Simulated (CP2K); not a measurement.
# C2H4S (thiirane): GFN1-xTB, part 2 of 2

CP2K 2026.2. The steps go on from the part before.

## 3. The triplet at the same level

Contents of molecule.inp:

```
&GLOBAL
 PROJECT molecule
 RUN_TYPE ENERGY
 PRINT_LEVEL MEDIUM
&END GLOBAL
&FORCE_EVAL
 METHOD QS
 &DFT
  CHARGE 0
  MULTIPLICITY 3
  UNRESTRICTED_KOHN_SHAM T
  &QS
   METHOD XTB
   EPS_DEFAULT 1.0E-10
   &XTB
    GFN_TYPE 1
    CHECK_ATOMIC_CHARGES F
   &END XTB
  &END QS
  &POISSON
   PERIODIC NONE
   POISSON_SOLVER ANALYTIC
  &END POISSON
  &SCF
   SCF_GUESS ATOMIC
   EPS_SCF 1.0E-06
   MAX_SCF 30
   &OT ON
    MINIMIZER DIIS
    PRECONDITIONER FULL_ALL
   &END OT
   &OUTER_SCF
    EPS_SCF 1.0E-06
    MAX_SCF 8
   &END OUTER_SCF
  &END SCF
  &PRINT
   &MOMENTS
    PERIODIC F
    REFERENCE COM
    MAX_MOMENT 1
   &END MOMENTS
   &MO_CUBES
    NLUMO 3
    NHOMO -1
    WRITE_CUBE F
   &END MO_CUBES
   &HIRSHFELD OFF
   &END HIRSHFELD
  &END PRINT
 &END DFT
 &SUBSYS
  &CELL
   ABC [angstrom] 10.5 10 10.5
   PERIODIC NONE
  &END CELL
  &COORD
   UNIT bohr
   C     -0.9746640     0.2333434    -0.9829977
   C      1.1352719    -0.0681813     0.8229190
   S     -1.6971819    -1.7453510     1.6914561
   H     -0.8479957    -0.7340263    -2.7841902
   H     -1.9502918     2.0338177    -1.0342093
   H      1.6162828     1.5241019     2.0184921
   H      2.7185789    -1.2437232     0.2684923
  &END COORD
  &TOPOLOGY
   &CENTER_COORDINATES
   &END CENTER_COORDINATES
  &END TOPOLOGY
 &END SUBSYS
&END FORCE_EVAL
```

Launch:

```bash
OMP_NUM_THREADS=1 cp2k.psmp molecule.inp > molecule.out
```

The program printed:

```text
CP2K| version string:                                       CP2K version 2026.2
 CP2K| Input file name                                              molecule.inp

 GLOBAL| Basis set file name                                           BASIS_SET
 GLOBAL| Potential file name                                           POTENTIAL
 GLOBAL| Coordinate file name                                      __STD_INPUT__
 GLOBAL| Method name                                                        CP2K
 GLOBAL| Project name                                                   molecule
 GLOBAL| Run type                                                         ENERGY
 GLOBAL| FFT library                                                       FFTW3
 GLOBAL| Diagonalization library                                       ScaLAPACK
 GLOBAL| Global print level                                               MEDIUM
 GLOBAL| Total number of message passing processes                             1
 GLOBAL| Number of threads for this process                                    1
 GLOBAL| CPU model name                                                  UNKNOWN

 CELL| Volume [angstrom^3]:                                          1102.500000
 CELL| Vector a [angstrom]:      10.500     0.000     0.000   |a| =    10.500000
 CELL| Vector b [angstrom]:       0.000    10.000     0.000   |b| =    10.000000
 CELL| Vector c [angstrom]:       0.000     0.000    10.500   |c| =    10.500000
 CELL| Angle (b,c), alpha [degree]:                                    90.000000
 CELL| Angle (a,c), beta  [degree]:                                    90.000000
 CELL| Angle (a,b), gamma [degree]:                                    90.000000
 CELL| Numerically orthorhombic:                                             YES
 CELL| Periodicity                                                          NONE

 GENERATE|  Preliminary Number of Bonds generated:                             0
 GENERATE|  Achieved consistency in connectivity generation.

 xTB| Parameter file                                             xTB1_parameters
 xTB| Basis expansion STO-NG                                                   6
 xTB| Basis expansion STO-NG for Hydrogen                                      4
 xTB| Repulsive pair potential accuracy                               0.1000E-09
 xTB| Repulsive enhancement factor                                      0.000000
 xTB| Halogen interaction potential                                            T
 xTB| Halogen interaction potential cutoff radius                         20.000
 xTB| Nonbonded interactions                                                   F
 xTB| vdW potential type:                                              DFTD3(BJ)
 xTB| D3 Dispersion: Parameter                                         dftd3.dat
 xTB| Huckel constants ks kp kd                        1.850     2.250     2.000
 xTB| Huckel constants ksp k2sh                                  2.080     2.850
 xTB| Mataga-Nishimoto exponent                                            2.000
 xTB| Repulsion potential exponent                                         1.500
 xTB| Coordination number scaling kcn(s) kcn(p) kc     0.006    -0.003    -0.005
 xTB| Electronegativity scaling                                           -0.007
 xTB| Halogen potential scaling kxr kx2                          1.300     0.440
 xTB| SCC mixer:                                                       AUTO
 xTB| tblite accuracy:                                                 1.000E+00
 xTB| tblite SCC mixer damping:                                            0.400
 xTB| tblite SCC mixer iterations:                                           250
 xTB| tblite SCC mixer memory:                                               250
 xTB| tblite SCC mixer solver:                                         GVD
 xTB| tblite SCC mixer omega0:                                         1.000E-02
 xTB| tblite SCC mixer min weight:                                     1.000E+00
 xTB| tblite SCC mixer max weight:                                     1.000E+05
 xTB| tblite SCC mixer weight factor:                                  1.000E-02

 vdW POTENTIAL|                                                   Pair Potential
 vdW POTENTIAL|          DFT-D3 (Version 3.1)
 vdW POTENTIAL|          Potential Form: S. Grimme et al, JCP 132: 154104 (2010)
 vdW POTENTIAL|          BJ Damping: S. Grimme et al, JCC 32: 1456 (2011)
 vdW POTENTIAL|          Cutoff Radius [Bohr]:                             15.00
 vdW POTENTIAL|          s6 Scaling Factor:                               1.0000
 vdW POTENTIAL|          a1 Damping Factor:                               0.6300
 vdW POTENTIAL|          s8 Scaling Factor:                               2.4000
 vdW POTENTIAL|          a2 Damping Factor:                               5.0000
 vdW POTENTIAL|          Cutoff for CN calculation:                   0.1000E-05

 ATOMIC KIND INFORMATION

  1. Atomic kind: C                                     Number of atoms:       2

     Orbital Basis Set                                             Carbon_STO-6G

       Number of orbital shell sets:                                           2
       Number of orbital shells:                                               2
       Number of primitive Cartesian functions:                               12
       Number of Cartesian basis functions:                                    4
       Number of spherical basis functions:                                    4
       Norm type:                                                              2

     AE Potential information for                                         Carbon
       Gaussian exponent of the core charge distribution:               3.373250
       Electronic configuration (s p d ...):                       2   2   0   0

  2. Atomic kind: S                                     Number of atoms:       1

     Orbital Basis Set                                             Sulfur_STO-6G

       Number of orbital shell sets:                                           3
       Number of orbital shells:                                               3
       Number of primitive Cartesian functions:                               18
       Number of Cartesian basis functions:                                   10
       Number of spherical basis functions:                                    9
       Norm type:                                                              2

     AE Potential information for                                         Sulfur
       Gaussian exponent of the core charge distribution:               1.922338
       Electronic configuration (s p d ...):                       2   4   0   0

  3. Atomic kind: H                                     Number of atoms:       4

     Orbital Basis Set                                           Hydrogen_STO-4G

       Number of orbital shell sets:                                           2
       Number of orbital shells:                                               2
       Number of primitive Cartesian functions:                               16
       Number of Cartesian basis functions:                                    2
       Number of spherical basis functions:                                    2
       Norm type:                                                              2

     AE Potential information for                                       Hydrogen
       Gaussian exponent of the core charge distribution:              12.500000
       Electronic configuration (s p d ...):                       1   0   0   0

 MOLECULE KIND INFORMATION

 All atoms are their own molecule, skipping detailed information

 TOTAL NUMBERS AND MAXIMUM NUMBERS

  Total number of            - Atomic kinds:                                   3
                             - Atoms:                                          7
                             - Shell sets:                                    15
                             - Shells:                                        15
                             - Primitive Cartesian functions:                106
                             - Cartesian basis functions:                     26
                             - Spherical basis functions:                     25

  Maximum angular momentum of the orbital basis functions:                     2

 MODULE QUICKSTEP: ATOMIC COORDINATES IN ANGSTROM

   Atom Kind Element         X             Y             Z       Z(eff)     Mass
      1    1 C     6      4.530950      5.047155      4.932415   4.0000  12.0107
      2    1 C     6      5.647480      4.887595      5.888065   4.0000  12.0107
      3    2 S    16      4.148610      4.000075      6.347675   6.0000  32.0650
      4    3 H     1      4.597980      4.535245      3.979265   1.0000   1.0079
      5    3 H     1      4.014670      5.999925      4.905315   1.0000   1.0079
      6    3 H     1      5.902020      5.730195      6.520735   1.0000   1.0079
      7    3 H     1      6.485330      4.265525      5.594675   1.0000   1.0079

 SCF PARAMETERS         Density guess:                                    ATOMIC
                        --------------------------------------------------------
                        max_scf:                                              30
                        max_scf_history:                                       0
                        max_diis:                                              4
                        --------------------------------------------------------
                        eps_scf:                                        1.00E-06
                        eps_scf_history:                                0.00E+00
                        eps_diis:                                       0.00E+00
                        eps_eigval:                                     1.00E-05
                        --------------------------------------------------------
                        level_shift [a.u.]:                             0.000000
                        --------------------------------------------------------
                        Outer loop SCF in use
                        No variables optimised in outer loop
                        eps_scf                                         1.00E-06
                        max_scf                                                8
                        No outer loop optimization
                        step_size                                       5.00E-01

 PW_GRID| Information for grid number                                          1
 PW_GRID| Cutoff [a.u.]                                                      1.0
 PW_GRID| spherical cutoff:                                                   NO
 PW_GRID|   Bounds   1             -4       4                Points:           9
 PW_GRID|   Bounds   2             -4       4                Points:           9
 PW_GRID|   Bounds   3             -4       4                Points:           9
 PW_GRID| Volume element (a.u.^3)   10.21         Volume (a.u.^3)      7440.0389
 PW_GRID| Grid span                                                    FULLSPACE

 POISSON| Solver                                                        ANALYTIC
 POISSON| Periodicity                                                       NONE

 Extrapolation method: initial_guess

 Spin 1

 Number of electrons:                                                         10
 Number of occupied orbitals:                                                 10
 Number of molecular orbitals:                                                10

 Spin 2

 Number of electrons:                                                          8
 Number of occupied orbitals:                                                  8
 Number of molecular orbitals:                                                 8

 Number of orbital functions:                                                 25
 Number of independent orbital functions:                                     25

 SCF WAVEFUNCTION OPTIMIZATION

  ----------------------------------- OT ---------------------------------------
  Minimizer      : DIIS                : direct inversion
                                         in the iterative subspace
                                         using   7 DIIS vectors
                                         safer DIIS on
  Preconditioner : FULL_ALL            : diagonalization, state selective
  Precond_solver : DEFAULT
  stepsize       :    0.15000000                  energy_gap     :    0.08000000
  eps_taylor     :   0.10000E-15                  max_taylor     :             4
  ----------------------------------- OT ---------------------------------------

  Step     Update method      Time    Convergence         Total energy    Change
  ------------------------------------------------------------------------------
     1 OT DIIS     0.15E+00    0.0     0.01023752        -9.8631051234 -9.86E+00
     2 OT DIIS     0.15E+00    0.0     0.00142610        -9.8663292530 -3.22E-03
     3 OT DIIS     0.15E+00    0.0     0.00047790        -9.8664026284 -7.34E-05
     4 OT SD       0.15E+00    0.0     0.00009217        -9.8664187983 -1.62E-05
     5 OT DIIS     0.15E+00    0.0     0.00006363        -9.8664192750 -4.77E-07
     6 OT DIIS     0.15E+00    0.0     0.00002690        -9.8664196948 -4.20E-07
     7 OT DIIS     0.15E+00    0.0     0.00000947        -9.8664197586 -6.38E-08
     8 OT DIIS     0.15E+00    0.0     0.00000286        -9.8664197657 -7.14E-09
     9 OT DIIS     0.15E+00    0.0     0.00000007        -9.8664197666 -8.80E-10

  *** SCF run converged in     9 steps ***

  Core Hamiltonian energy:                                     -9.96853059800859
  Repulsive potential energy:                                   0.10330864018086
  Electronic energy:                                            0.00053445791111
  DFTB3 3rd order energy:                                      -0.00001999194016
  Dispersion energy:                                           -0.00171227474665
  Correction for halogen bonding:                               0.00000000000000

  Total energy:                                                -9.86641976660343

  outer SCF iter =    1 RMS gradient =   0.71E-07 energy =         -9.8664197666
  outer SCF loop converged in   1 iterations or    9 steps

 MULLIKEN POPULATION ANALYSIS

 # Atom  Element  Kind  Atomic population (alpha,beta)   Net charge  Spin moment
      1   C          1           2.165951     1.899821    -0.065772     0.266130
      2   C          1           2.165960     1.899818    -0.065777     0.266142
      3   S          2           3.686073     2.314636    -0.000709     1.371437
      4   H          3           0.495504     0.471431     0.033065     0.024073
      5   H          3           0.495504     0.471431     0.033065     0.024073
      6   H          3           0.495504     0.471432     0.033065     0.024072
      7   H          3           0.495504     0.471432     0.033064     0.024072
 # Total charge and spin        10.000000     8.000000     0.000000

 TB_DIPOLE| Dipole type                                             non-periodic
 TB_DIPOLE| Ref. Point [Bohr]       8.68954824       8.43297592      11.14841993
 TB_DIPOLE| Moment [a.u.]           0.04143959       0.04262295      -0.04131264
 TB_DIPOLE| Moment [Debye]          0.10532893       0.10833673      -0.10500624
 TB_DIPOLE| Derivative [a.u.]       0.00000000       0.00000000       0.00000000

 -------------------------------------------------------------------------------
 ----                             MULTIGRID INFO                            ----
 -------------------------------------------------------------------------------
 total grid count     :          2162              cutoff [a.u.]            1.00

 PW_GRID| Information for grid number                                          2
 PW_GRID| Cutoff [a.u.]                                                      1.0
 PW_GRID| spherical cutoff:                                                   NO
 PW_GRID|   Bounds   1             -4       4                Points:           9
 PW_GRID|   Bounds   2             -4       4                Points:           9
 PW_GRID|   Bounds   3             -4       4                Points:           9
 PW_GRID| Volume element (a.u.^3)   10.21         Volume (a.u.^3)      7440.0389
 PW_GRID| Grid span                                                    FULLSPACE

 POISSON| Solver                                                        ANALYTIC
 POISSON| Periodicity                                                       NONE

  Eigenvalues of the occupied subspace spin            1
 ---------------------------------------------
      -0.87726194     -0.63975957     -0.60189900     -0.55886143
      -0.53163092     -0.48853271     -0.46709369     -0.46649599
      -0.41015802     -0.22233807
 Fermi Energy [eV] :   -6.050127

  Eigenvalues of the occupied subspace spin            2
 ---------------------------------------------
      -0.87726194     -0.63975957     -0.60189900     -0.55886143
      -0.53163092     -0.48853271     -0.46709369     -0.46649599
 Fermi Energy [eV] :  -12.694001

 ENERGY| Total FORCE_EVAL ( QS ) energy [hartree]             -9.866419766603427

 MEMORY| Estimated peak process memory [MiB]                                 152

 -------------------------------------------------------------------------------
 ----                             MULTIGRID INFO                            ----
 -------------------------------------------------------------------------------
 total grid count     :          7124              cutoff [a.u.]            1.00

 -------------------------------------------------------------------------------
 -                                                                             -
 -                                T I M I N G                                  -
 -                                                                             -
 -------------------------------------------------------------------------------
 SUBROUTINE                       CALLS  ASD         SELF TIME        TOTAL TIME
                                MAXIMUM       AVERAGE  MAXIMUM  AVERAGE  MAXIMUM
 CP2K                                 1  1.0    0.005    0.005    0.236    0.236
 qs_energies                          1  2.0    0.000    0.000    0.156    0.156
 scf_env_do_scf                       1  3.0    0.000    0.000    0.147    0.147
 scf_env_do_scf_inner_loop            9  4.0    0.001    0.001    0.137    0.137
 qs_scf_new_mos                       9  5.0    0.000    0.000    0.129    0.129
 qs_scf_loop_do_ot                    9  6.0    0.000    0.000    0.129    0.129
 ot_scf_mini                          9  7.0    0.000    0.000    0.124    0.124
 dbcsr_multiply_generic             460 10.1    0.008    0.008    0.120    0.120
 ot_mini                              9  8.0    0.000    0.000    0.089    0.089
 qs_init_subsys                       1  2.0    0.002    0.002    0.075    0.075
 qs_ot_get_derivative                18  9.0    0.000    0.000    0.073    0.073
 qs_dispersion_pairpot_init           1  3.0    0.067    0.067    0.067    0.067
 qs_ot_get_derivative_taylor         18 10.0    0.000    0.000    0.056    0.056
 make_m2s                           920 11.1    0.004    0.004    0.050    0.050
 multiply_cannon                    460 11.1    0.021    0.021    0.035    0.035
 -------------------------------------------------------------------------------

 -------------------------------------------------------------------------------
```

Wall time 0.46 s (1 thread of Arm Neoverse V1, shared host).

## 4. Results

The summary covers parts 1 to 2.

Level: GFN1-xTB.

```
                                          quantity         value
                             singlet: total energy  -10.04574 Eh
singlet: dipole moment (from atomic charges alone)        1.31 D
                              singlet: HOMO energy     -10.61 eV
                        singlet: dispersion energy  -4.50 kJ/mol
                             triplet: total energy   -9.86642 Eh
triplet: dipole moment (from atomic charges alone)        0.18 D
       triplet: HOMO energy (highest over α and β)      -6.05 eV
                        triplet: dispersion energy  -4.50 kJ/mol
  vertical energy of the triplet above the singlet      4.880 eV
```

The method runs without spin polarisation, so open shells lack the exchange term that lowers high spin: such gaps come out too high and can have the wrong sign. At this shape the triplet lies 4.88 eV (471 kJ/mol) above the singlet. The dipole (singlet) comes from point charges on the atoms alone, without atomic dipoles, so it is partial. The dipole (triplet) comes from point charges on the atoms alone, without atomic dipoles, so it is partial.
